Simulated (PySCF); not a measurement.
# HS (SMILES [SH]) at U-wB97X-V/6-31G(d) (spherical functions)

What is the vertical doublet–quartet gap of HS at U-wB97X-V/6-31G* (spherical functions)? 

The calculation is run with PySCF 2.14.0.

12 further runs of the same task are left out: 1 that didn't finish, 11 set aside as unsound or not needed.

## 1. The structure to begin with

HS: 2 atoms, total charge 0, spin state doublet. SMILES: `[SH]`. Geometry: relaxed at PBE0-D4/def2-TZVP.

Bond lengths: S1–H2 1.346 Å.

## 2. The energy at U-wB97X-V/6-31G(d) (spherical functions)

Contents of calc.py:

```python
from pyscf import gto, dft

mol = gto.M(
    atom='''
S      0.574560    -0.187810     0.295460
H     -0.574560     0.187810    -0.295460
''',
    basis='6-31g*',
    charge=0,
    spin=1,
    max_memory=1860,
    verbose=3,
)

mf = dft.UKS(mol, xc='wb97x-v')
mf.conv_tol = 1e-10
mf.nlcgrids.level = 1
mf.grids.level = 5
mf.kernel()
if not mf.converged:
    mf = mf.newton().run(mf.mo_coeff, mf.mo_occ)

etot = mf.e_tot
print(f'total energy: {etot:.8f} hartree')
```

Run with:

```
$ OMP_NUM_THREADS=1 python calc.py
```

Output:

```text
converged SCF energy = -398.653871210367  <S^2> = 0.75231804  2S+1 = 2.0023167
total energy: -398.65387121 hartree
```

Run time: 8.4 s. Hardware: 1 thread of AMD EPYC 7R43 (Zen 3), shared host; peak memory 0.18 GiB.

## 3. The quartet, same level

Contents of run.py:

```python
from pyscf import gto, dft

mol = gto.M(
    atom='''
S      0.574560    -0.187810     0.295460
H     -0.574560     0.187810    -0.295460
''',
    verbose=3,
    charge=0,
    basis='6-31g*',
    max_memory=1860,
    spin=3,
)

mf = dft.UKS(mol, xc='wb97x-v')
mf.nlcgrids.level = 1
mf.grids.level = 5
mf.conv_tol = 1e-10
mf.kernel()
if not mf.converged:
    mf = mf.newton().run(mf.mo_coeff, mf.mo_occ)

etot = mf.e_tot
print('E(%s) = %.9f' % ('WB97X-V', etot))
```

Run with:

```
$ OMP_NUM_THREADS=1 python run.py
```

Output:

```text
WARN: HOMO 0.0830593230041623 >= LUMO -0.314759302619075

WARN: HOMO -0.142920003164601 >= LUMO -0.143817794213831

converged SCF energy = -398.423240883208  <S^2> = 3.7512697  2S+1 = 4.0006348
E(WB97X-V) = -398.423240883
```

Wall time 6.6 s (1 thread of AMD EPYC 7R43 (Zen 3), shared host); peak memory 0.17 GiB.

## 4. What came out

Level: U-wB97X-V/6-31G* (spherical functions).

```
                                        quantity          value
                           doublet: total energy  -398.65387 Eh
                          doublet: dipole moment         1.12 D
     doublet: HOMO energy (highest over α and β)       -9.79 eV
      doublet: LUMO energy (lowest over α and β)       -2.27 eV
                                   doublet: ⟨S²⟩          0.752
                           quartet: total energy  -398.42324 Eh
                          quartet: dipole moment         0.71 D
     quartet: HOMO energy (highest over α and β)       -3.53 eV
      quartet: LUMO energy (lowest over α and β)       -2.88 eV
                                   quartet: ⟨S²⟩          3.751
vertical energy of the quartet above the doublet       6.276 eV
```

**Reading.** At this shape the quartet lies 6.28 eV (145 kcal/mol) above the doublet.
